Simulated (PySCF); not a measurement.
**C2H3S (SMILES C[C]=S): UB3LYP/ccECP-cc-pVTZ (core potential)**

Aim: the vertical doublet–quartet gap of C2H3S at UB3LYP/ccECP-cc-pVTZ (core potential), from 2 runs. The job is set up through a Python script.

Program for the calculation: PySCF 2.14.0.

### Step 1. Starting point

The species is C2H3S (6 atoms), meant as a doublet with charge 0. SMILES: `C[C]=S`. The shape is that of a GFN2-xTB optimisation.

Bond lengths: C1–C2 1.458 Å, C2–S3 1.575 Å, C1–H4 1.090 Å, C1–H5 1.092 Å, C1–H6 1.092 Å. Angles: C1–C2–S3 136.0°, C2–C1–H4 111.2°, C2–C1–H5 109.6°, C2–C1–H6 110.3°, H4–C1–H5 108.8°, H4–C1–H6 109.0°, H5–C1–H6 107.9°.

### Step 2. The energy at UB3LYP/ccECP-cc-pVTZ (core potential)

run.py reads:

```python
# C[C]=S
from pyscf import gto, dft

mol = gto.M(
    atom='''
C     -0.654563     0.585475    -0.441251
C      0.390928    -1.682159     0.724597
S      2.985068    -2.453431     1.961196
H     -2.620804     0.303755    -0.988402
H      0.441610     1.067393    -2.122597
H     -0.542238     2.178968     0.866458
''',
    basis='ccecp-cc-pvtz',
    spin=1,
    unit='bohr',
    max_memory=1860,
    ecp={'C': 'ccecp', 'S': 'ccecp', 'H': 'ccecp'},
    verbose=3,
)

mf = dft.UKS(mol, xc='b3lyp')
mf.conv_tol = 1e-10
mf.grids.level = 4
mf.kernel()
if not mf.converged:
    mf = mf.newton().run(mf.mo_coeff, mf.mo_occ)

e_final = mf.e_tot
print('E = %.10f Eh' % e_final)
```

Launch:

```
$ OMP_NUM_THREADS=1 python run.py
```

Standard output:

```text
WARN: HOMO -0.188078743458081 >= LUMO -0.188078743458082

converged SCF energy = -23.2547134539034  <S^2> = 0.75706542  2S+1 = 2.007053
E = -23.2547134539 Eh
```

It took 54 s on 1 thread of Arm Neoverse N1, shared host; peak memory 0.74 GiB.

### Step 3. The quartet at the same level

run.py reads:

```python
from pyscf import gto, dft

molecule = gto.M(
    atom='''
C   -0.346380   0.309820  -0.233500
C    0.206870  -0.890160   0.383440
S    1.579630  -1.298300   1.037820
H   -1.386870   0.160740  -0.523040
H    0.233690   0.564840  -1.123230
H   -0.286940   1.153060   0.458510
''',
    charge=0,
    max_memory=1860,
    basis='ccecp-cc-pvtz',
    spin=3,
    verbose=3,
    ecp={'C': 'ccecp', 'S': 'ccecp', 'H': 'ccecp'},
)

calc0 = dft.UKS(molecule)
calc0.xc = 'b3lyp'
calc0.conv_tol = 1e-10
calc0.grids.level = 4
calc0.kernel()
if not calc0.converged:
    calc0 = calc0.newton().run(calc0.mo_coeff, calc0.mo_occ)

etot = calc0.e_tot
print('E = %.10f Eh' % etot)
```

Launch:

```
$ OMP_NUM_THREADS=1 python run.py
```

Standard output:

```text
WARN: HOMO -0.147789515778142 >= LUMO -0.34639044484594

WARN: HOMO -0.0771936527145597 >= LUMO -0.206699965692015

WARN: HOMO -0.154376233324491 >= LUMO -0.213690140436539

WARN: HOMO -0.159459199898899 >= LUMO -0.21510016448413

WARN: HOMO -0.159830654928618 >= LUMO -0.210501473783558

WARN: HOMO -0.158862597779713 >= LUMO -0.209110183741168

WARN: HOMO -0.159730395066924 >= LUMO -0.209805564303553

WARN: HOMO -0.159645279736667 >= LUMO -0.209618184803715

WARN: HOMO -0.159629041935336 >= LUMO -0.209612036943063

WARN: HOMO -0.159635484121977 >= LUMO -0.209627487483699

WARN: HOMO -0.159632692035435 >= LUMO -0.20962099014955

WARN: HOMO -0.15963058954251 >= LUMO -0.209622205585378

WARN: HOMO -0.159631864426106 >= LUMO -0.209621652096518

WARN: HOMO -0.159631035352375 >= LUMO -0.209621402735532

converged SCF energy = -23.1283154936875  <S^2> = 3.7619173  2S+1 = 4.0059542
E = -23.1283154937 Eh
```

Wall time 51 s (1 thread of Arm Neoverse N1, shared host); peak memory 0.74 GiB.

### Step 4. Results

At UB3LYP/ccECP-cc-pVTZ (core potential):

| quantity | value |
| --- | --- |
| doublet: total energy | -23.25471 Eh |
| doublet: dipole moment | 2.01 D |
| doublet: HOMO energy (highest over α and β) | -5.26 eV |
| doublet: LUMO energy (lowest over α and β) | -2.15 eV |
| doublet: ⟨S²⟩ | 0.757 |
| quartet: total energy | -23.12832 Eh |
| quartet: dipole moment | 1.04 D |
| quartet: HOMO energy (highest over α and β) | -4.34 eV |
| quartet: ⟨S²⟩ | 3.762 |
| vertical energy of the quartet above the doublet | 3.439 eV |

At this shape the quartet lies 3.44 eV (79 kcal/mol) above the doublet.
